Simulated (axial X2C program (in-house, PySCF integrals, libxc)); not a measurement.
# AlLi⁻: from the state search to constants, part 2 of 2

Computed with an in-house X2C program for linear molecules on PySCF integrals; all-electron X2C, Al dyall-av3z, Li dyall-av3z.

**9. PBE0, 2c**

State followed: Ω = 3/2 (excess of +ω over −ω: ω = 3/2). The scan is laid around 2.561 Å, a first estimate of the minimum, and this SCF restarts from the orbitals of the search.

Output at 2.561 Å:

```text
two-component X2C + atomic mean field  PBE0
basis functions 116  fitting functions 552  grid points 4364
iter        total energy     max residual
   1       -249.963516991     6.71e-01
   2       -250.191651406     8.98e-03
   3       -250.188635138     1.04e-02
   4       -250.194277675     1.53e-03
   5       -250.194338474     8.24e-04
   6       -250.194357604     4.38e-05
   7       -250.194357789     1.29e-05
   8       -250.194357812     6.06e-06
   9       -250.194357818     2.93e-06
  10       -250.194357820     9.27e-07
converged
one-electron -366.04963376  Coulomb 128.30366481  exact exchange -5.00444362  xc functional -15.47429170  nuclear repulsion 8.05853621  atomic mean-field constant -0.02818977
```

Along the bond, energies from the lowest point:

```csv
R (Å),E (eV),μ (D),HOMO (eV),LUMO (eV),iterations
2.228,0.1872,-0.32,0.38,1.34,14
2.330,0.0789,-0.32,0.40,1.33,14
2.407,0.0315,-0.35,0.41,1.33,14
2.484,0.0067,-0.41,0.42,1.32,14
2.561,0.0000,-0.49,0.42,1.32,10
2.651,0.0099,-0.59,0.42,1.31,14
2.740,0.0339,-0.71,0.42,1.31,14
2.856,0.0792,-0.88,0.41,1.31,14
2.996,0.1476,-1.09,0.41,1.30,15
3.201,0.2568,-1.38,0.39,1.30,19
```

Dipoles are positive if Li is the positive end and refer to the centre of mass.

Outer spinors at the reference distance:

```tsv
ω	occupied	ε (eV)	atomic character	λ mixture
1/2	yes	-4.68	67% Al s, 15% Li p, 12% Li s	100% σ
-1/2	yes	-3.18	67% Al s, 16% Li p, 11% Li s	100% σ
1/2	yes	-0.25	54% Al p, 34% Li s, 6% Li p	100% σ
-1/2	yes	0.41	62% Al p, 32% Li p, 5% Li d	100% π
3/2	yes	0.42	62% Al p, 33% Li p, 5% Li d	100% π
1/2	no	1.32	76% Li p, 21% Li s, 3% Al p	100% σ
-1/2	no	1.39	98% Li p	100% π
3/2	no	1.39	98% Li p	100% π
-1/2	no	1.53	89% Li p, 10% Li s	100% σ
```

PBE0 fields in the half plane through the axis: z from -2.4 to 4.8 Å across, distance from the axis 0.15 to 2.25 Å upwards; Al lies at z = 0 and Li at z = 2.561 Å; the ELF is damped to zero where the density is low.

log10 density (e/bohr³). Ten even steps from '0' (-3.64 ) to '9' (0.99 ):
```
0001112222222211111110000
0011222222222222211111000
0112223333332222222111100
0122233333333332222211100
1122334444443333222221110
1223344454444333332221110
1223345676544334554221110
1223445898544435885321110
```

ELF. Ten even steps from ' ' (0.01 ) to '@' (1.00 ):
```
  ..::--++++**************############**++==--..  
  ::--++**####################%%%%%%%%####**==::..
..--==**##%%%%%%%%%%%%######%%%%%%%%%%%%##**++--::
::==++##%%%%%%%%%%%%%%%%%%%%%%##############**==::
::==**##%%%%%%##****%%%%%%####==......--++****++--
--++##%%%%%%--      --##%%##--          ::++++++--
--++##%%%%==  --##--  ==##**    %%@@--    --++++==
--++##%%%%::..%%--%%..::##==  ##@@@@@@    ::==++==
```

Re = 2.556 Å, ωe = 345 cm⁻¹, ωexe = 3.83 cm⁻¹, Be = 0.4636 cm⁻¹, De = 1.04 eV, μ = -0.48 D.

**10. HF, 2c**

Output at 2.561 Å:

```text
two-component X2C + atomic mean field  HF
basis functions 116  fitting functions 552  grid points 4364
iter        total energy     max residual
   1       -249.733396983     7.97e-02
   2       -249.740623920     4.09e-03
   3       -249.741087550     2.12e-03
   4       -249.741243652     1.02e-03
   5       -249.741346986     8.36e-04
   6       -249.741397683     6.96e-04
   7       -249.741477335     4.80e-04
   8       -249.741571207     3.83e-04
   9       -249.741631799     3.86e-04
  10       -249.741683390     3.75e-04
  11       -249.741790989     2.92e-04
  12       -249.741919121     1.42e-04
  13       -249.741902501     1.42e-04
  14       -249.741929270     1.30e-04
  15       -249.741929593     1.16e-04
  16       -249.741931353     1.20e-04
  17       -249.741930734     1.20e-04
  18       -249.741925303     1.02e-04
  19       -249.741914575     5.90e-05
  20       -249.741914568     4.28e-05
  21       -249.741913598     5.44e-05
  22       -249.741914018     8.21e-06
  23       -249.741914042     3.36e-06
  24       -249.741914045     1.38e-06
  25       -249.741914045     9.24e-07
converged
one-electron -365.74457618  Coulomb 128.02554548  exact exchange -20.05322979  xc functional 0.00000000  nuclear repulsion 8.05853621  atomic mean-field constant -0.02818977
```

No constants are quoted: the solution changes its character somewhere along the scan, so the fit is set aside.

**11. B97-3, 2c**

Output at 2.561 Å:

```text
two-component X2C + atomic mean field  B97-3
basis functions 116  fitting functions 552  grid points 4364
iter        total energy     max residual
   1       -250.290605653     7.01e-03
   2       -250.291625207     2.51e-03
   3       -250.291768505     1.28e-03
   4       -250.291830268     8.29e-04
   5       -250.291872255     5.67e-04
   6       -250.291904443     4.71e-04
   7       -250.291925671     3.70e-04
   8       -250.291934139     2.87e-04
   9       -250.291939167     2.13e-04
  10       -250.291943501     1.84e-04
  11       -250.291946176     2.14e-04
  12       -250.291947580     2.85e-04
  13       -250.291947916     2.97e-04
  14       -250.291947460     4.33e-04
  15       -250.291948194     4.50e-04
  16       -250.291948687     4.24e-04
  17       -250.291949040     4.31e-04
  18       -250.291949635     2.95e-04
  19       -250.291948963     3.13e-04
  20       -250.291948590     3.02e-04
  21       -250.291947842     2.92e-04
  22       -250.291950587     1.92e-04
  23       -250.291951810     2.04e-04
  24       -250.291949305     3.58e-04
  25       -250.291948512     3.31e-04
  26       -250.291948715     2.70e-04
  27       -250.291948898     2.93e-04
  28       -250.291949273     2.97e-04
  29       -250.291950042     2.11e-04
  30       -250.291950744     2.00e-04
  31       -250.291950716     2.19e-04
  32       -250.291950313     2.49e-04
  33       -250.291950166     2.27e-04
  34       -250.291951660     2.03e-04
  35       -250.291949892     3.21e-04
  36       -250.291950025     2.61e-04
  37       -250.291950258     2.37e-04
  38       -250.291948262     4.60e-04
  39       -250.291949950     2.60e-04
  40       -250.291950966     2.36e-04
  41       -250.291952110     2.23e-04
  42       -250.291951958     2.60e-04
  43       -250.291951761     2.79e-04
  44       -250.291952291     2.44e-04
  45       -250.291954626     2.39e-04
  46       -250.291951299     4.27e-04
  47       -250.291950778     3.55e-04
  48       -250.291950031     4.12e-04
  49       -250.291952392     2.20e-04
  50       -250.291950209     4.54e-04
  51       -250.291953504     2.23e-04
  52       -250.291953015     3.30e-04
  53       -250.291953853     3.43e-04
  54       -250.291953853     3.92e-04
  55       -250.291957901     2.66e-04
  56       -250.291963340     3.41e-04
  57       -250.291956861     6.22e-04
  58       -250.291956113     5.87e-04
  59       -250.291956905     4.93e-04
  60       -250.291956002     5.52e-04
  61       -250.291957207     4.53e-04
  62       -250.291955634     5.75e-04
  63       -250.291955297     5.80e-04
  64       -250.291955545     5.59e-04
  65       -250.291956061     5.77e-04
  66       -250.291963646     3.18e-04
  67       -250.291975322     4.66e-04
  68       -250.291964226     7.70e-04
  69       -250.291961517     7.14e-04
  70       -250.291961541     6.27e-04
  71       -250.291961214     6.21e-04
  72       -250.291960426     6.64e-04
  73       -250.291960068     6.36e-04
  74       -250.291961460     5.86e-04
  75       -250.291961738     6.13e-04
  76       -250.291962429     5.82e-04
  77       -250.291969786     3.68e-04
  78       -250.291983438     5.33e-04
  79       -250.291970659     8.53e-04
  80       -250.291967023     8.72e-04
NOT converged
one-electron -366.07748027  Coulomb 128.33666794  exact exchange -5.39139035  xc functional -15.19011079  nuclear repulsion 8.05853621  atomic mean-field constant -0.02818977
```

No constants are quoted: only 5 points converged.

**12. MP2 and beyond, 2c**

Correlated methods: 5 electrons correlated (frozen shells, counted by type: Al 2 s, 1 p; Li 1 s), 193 virtual spinors in MP2, 82 natural virtuals in coupled cluster.

Output of the correlated part at 2.561 Å:

```text
correlated 5  virtual 193  natural virtual 82  E(MP2) -0.061690102  MP2 remainder -0.000488404
iter   CCSD correlation   residual
   1     -0.072411979   1.37e-01
   2     -0.077975911   6.34e-02
   3     -0.079158189   3.03e-02
   4     -0.079897876   1.77e-02
   5     -0.080127750   9.45e-03
   6     -0.080224948   4.09e-03
   7     -0.080246489   1.81e-03
   8     -0.080230822   9.59e-04
   9     -0.080231628   5.35e-04
  10     -0.080231363   3.29e-04
  11     -0.080231098   2.91e-04
  12     -0.080230814   2.66e-04
  13     -0.080234113   2.32e-04
  14     -0.080236450   1.76e-04
  15     -0.080235831   1.10e-04
  16     -0.080233848   6.24e-05
  17     -0.080233305   2.97e-05
  18     -0.080232983   1.47e-05
  19     -0.080232781   7.09e-06
  20     -0.080232690   2.43e-06
  21     -0.080232668   8.87e-07
  22     -0.080232662   4.19e-07
(T) -0.005621497  T1 0.1012  D1 0.1878  max T2 0.096
```

MP2: No constants are quoted: the reference changes its character somewhere along the scan, so the fit is set aside.

CCSD: No constants are quoted: the reference changes its character somewhere along the scan, so the fit is set aside.

CCSD(T): No constants are quoted: the reference changes its character somewhere along the scan, so the fit is set aside.

**13. A higher determinant, 2c**

State: Ω = 1/2 (excess of +ω over −ω: ω = 1/2).

Output at the reference distance:

```text
two-component X2C + atomic mean field  PBE0
basis functions 116  fitting functions 552  grid points 4364
iter        total energy     max residual
   1       -249.921408115     6.79e-01
   2       -250.184058458     9.53e-03
   3       -250.163760174     2.41e-02
   4       -250.189258258     2.44e-03
   5       -250.189523513     9.67e-04
   6       -250.189557611     2.19e-04
   7       -250.189559843     7.04e-05
   8       -250.189561138     7.75e-05
   9       -250.189561164     7.76e-05
  10       -250.189558176     2.46e-05
  11       -250.189557962     5.46e-06
  12       -250.189557961     1.64e-06
converged
one-electron -365.97964883  Coulomb 128.22057221  exact exchange -4.99668144  xc functional -15.46414634  nuclear repulsion 8.05853621  atomic mean-field constant -0.02818977
```

```csv
R (Å),E above the lowest PBE0 point (eV)
2.228,0.593
2.330,0.388
2.407,0.276
2.484,0.191
2.561,0.131
2.651,0.084
2.740,0.057
2.856,0.046
2.996,0.057
```

No constants are quoted: too few points lie around the minimum for a second fit to confirm the first.

**14. The 2c curves together**

Energy (eV) of the followed determinant, 2c, from each level's lowest point:

```csv
R (Å),PBE0,HF (jumps),MP2 (its reference jumps),CCSD (its reference jumps),CCSD(T) (its reference jumps),B97-3
2.228,0.187,0.284,0.164,n/a,n/a,n/a
2.330,0.079,0.156,0.044,0.090,0.089,0.039
2.407,0.031,0.094,0.000,0.036,0.034,n/a
2.484,0.007,0.052,0.015,0.011,0.010,n/a
2.561,0.000,0.024,0.027,0.000,0.000,n/a
2.651,0.010,0.005,0.050,0.004,0.006,n/a
2.740,0.034,0.000,0.075,0.021,0.025,0.000
2.856,0.079,0.007,0.110,0.056,0.063,0.047
2.996,0.148,0.028,0.157,n/a,n/a,0.116
3.201,0.257,0.073,0.227,n/a,n/a,0.225
```

Time for the job: 1.8 min (1 thread of Arm Neoverse N1, shared host).

**15. Constants**

This closing draws on all 2 parts.

Lowest determinant that the search found at its distance, spin-free: M_S = 3/2, Λ = 0 (beyond closed shells: σα, π+α, π-α).

Lowest determinant that the search found at its distance, 2c: Ω = 3/2 (excess of +ω over −ω: ω = 3/2).

| Hamiltonian | level | Re (Å) | ωe (cm⁻¹) | De (eV) |
| --- | --- | --- | --- | --- |
| spin-free | PBE0 | 2.555 | 345 | 1.04 |
| 2c | PBE0 | 2.556 | 345 | 1.04 |

No constants: spin-free HF (the solution changes its character somewhere along the scan, so the fit is set aside); spin-free MP2 (the reference changes its character somewhere along the scan, so the fit is set aside); spin-free CCSD (the reference changes its character somewhere along the scan, so the fit is set aside); spin-free CCSD(T) (the reference changes its character somewhere along the scan, so the fit is set aside); spin-free B97-3 (too few points lie around the minimum for a second fit to confirm the first); 2c HF (the solution changes its character somewhere along the scan, so the fit is set aside); 2c MP2 (the reference changes its character somewhere along the scan, so the fit is set aside); 2c CCSD (the reference changes its character somewhere along the scan, so the fit is set aside); 2c CCSD(T) (the reference changes its character somewhere along the scan, so the fit is set aside); 2c B97-3 (only 5 points converged).

Time per point (s) on 1 thread of Arm Neoverse N1, shared host (2c runs); the times are rough: PBE0 0.45.

In words: At PBE0, going from spin-free to two-component changes Re by 0 mÅ, ωe by 0.0 %; the spin-free picture holds up (part of it comes from the scalar share of the two-electron terms). De moves by 0.00 eV; both De rest on single-determinant atoms, which can miss part of an open shell's spin–orbit lowering. The highest occupied level is positive at the mean-field levels quoted, but negative in the Hartree–Fock runs, so self-interaction plays a part.

De refers to Al- + Li, each in the lowest determinant found, which need not be this curve's own limit. Each curve is one determinant whose occupation by symmetry is held fixed; it was picked as the lowest of a PBE0 search that is not exhaustive. Dissociation energies refer to the lowest single-determinant-based atoms at the same level and basis. Density functionals use the spin component along the axis (collinear). With several unpaired electrons one determinant need not be a pure state.
